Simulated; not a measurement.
Reactions of C₂H₂FN, SMILES `N=C=CF`.

Program: an electronic-structure code. Geometries: PBE0-D4/def2-TZVP. ΔE: electronic, gas phase. CCSD(T)/CBS is the MP2 limit (def2-TZVPP, def2-QZVPP) plus CCSD(T) − MP2 in def2-TZVPP, frozen cores. This one scheme is used for every species, atoms too. Functionals use def2-TZVPP. No spin–orbit coupling; open shells (•) take unrestricted orbitals. Spin–orbit coupling would lower the free atoms: a little for C, F. Each species was taken in one conformer, which may not be the lowest.

```json
{"reaction": "`N=C=CF` + CH₃OH → `COC=C=N` + H–F", "CCSD(T)/CBS(def2) (eV)": "?"}
{"reaction": "`N=C=CF` → `N#CCF`", "CCSD(T)/CBS(def2) (eV)": "?"}
{"reaction": "`N=C=CF` → 2 C• + F• + 2 H• + N•", "CCSD(T)/CBS(def2) (eV)": "25.25"}
{"reaction": "`N=C=CF` + CH₄ → `CC=C=N` + H–F", "CCSD(T)/CBS(def2) (eV)": "-0.89"}
{"reaction": "`N=C=CF` → `FC1C=N1`", "CCSD(T)/CBS(def2) (eV)": "0.11"}
{"reaction": "`N=C=CF` → `FC1=CN1`", "CCSD(T)/CBS(def2) (eV)": "1.95"}
```

Question: Fill in the missing values. (Estimate.)

Answer: the program gave: `N=C=CF` + CH₃OH → `COC=C=N` + H–F: -0.35 eV; `N=C=CF` → `N#CCF`: -1.31 eV.

Largest T1 diagnostic: 0.014, for `N=C=CF`.

Wall times of runs on species here (2 to 10 atoms): PBE0-D4/def2-TZVPP single point (9 runs), 0.15 to 2.5 s each; PBE0-D4/def2-TZVP vibrational analysis (9 runs), 1.2 s to 1.7 min each. They ran on 2 threads of various AMD EPYC, Arm Neoverse and Intel Xeon processors (where recorded). Some hosts were shared with other jobs. The program was a development build.
